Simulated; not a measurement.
Species: C2ClF2, net charge 0, doublet state. SMILES: FC(F)=[C]Cl
Structure (B3LYP-D3(BJ)/def2-TZVP minimum search):
```
C
C 1 1.3071
F 1 1.3215 2 123.94
F 1 1.3282 2 125.59 3 -180.00
Cl 2 1.6527 1 135.91 3 180.00
```
Charge 0, spin multiplicity 2.

Wanted: enthalpy of formation at 298 K, in kcal/mol. Set-up: no spin-orbit coupling; non-relativistic; no dispersion term unless named; UHF or UKS for open shells. First-principles rows: single points at B3LYP-D3(BJ) geometries, with unscaled harmonic terms from B3LYP/6-31G* at its own minima, enthalpies of formation by atomisation with measured atoms. A UHF reference is markedly spin-contaminated in at least one set, which strains HF and MP2.

```csv
species,coefficient,"E at HF/3-21G, Eh","E at wB97X-V/def2-TZVPD, Eh","H(298 K) - E, kcal/mol"
FC(F)=[C]Cl,+1,-730.28755,-735.94680,13.42
C atom,-2,-37.48107,-37.84665,-
Cl atom,-1,-457.27655,-460.08005,-
F atom,-2,-98.84501,-99.73522,-
```

The atoms take no thermal term, since their enthalpies of formation at 0 K are used: the result is the sum of coefficient times E, plus the molecule's thermal term, plus number times (enthalpy of formation minus H(298) - H(0)) over the atoms. Measured values of the atoms (G2/97 table in ASE), kcal/mol:

```json
[
 {"atom": "C", "number": "2", "enthalpy of formation of the gas at 0 K": "169.98", "H(298) - H(0) of the element's standard state": "0.25"},
 {"atom": "Cl", "number": "1", "enthalpy of formation of the gas at 0 K": "28.59", "H(298) - H(0) of the element's standard state": "1.10"},
 {"atom": "F", "number": "2", "enthalpy of formation of the gas at 0 K": "18.47", "H(298) - H(0) of the element's standard state": "1.05"}
]
```

 1 Eh = 627.5095 kcal/mol.

Q: Work the quantity out at each level.

A: 
- HF/3-21G: the sum of coefficient times E is -0.35884 Eh, or -225.18 kcal/mol; the thermal terms add 13.42; the atoms' measured terms add 401.79. Result: 190.0 kcal/mol.
- wB97X-V/def2-TZVPD: the sum of coefficient times E is -0.70301 Eh, or -441.15 kcal/mol; the thermal terms add 13.42; the atoms' measured terms add 401.79. Result: -25.9 kcal/mol.
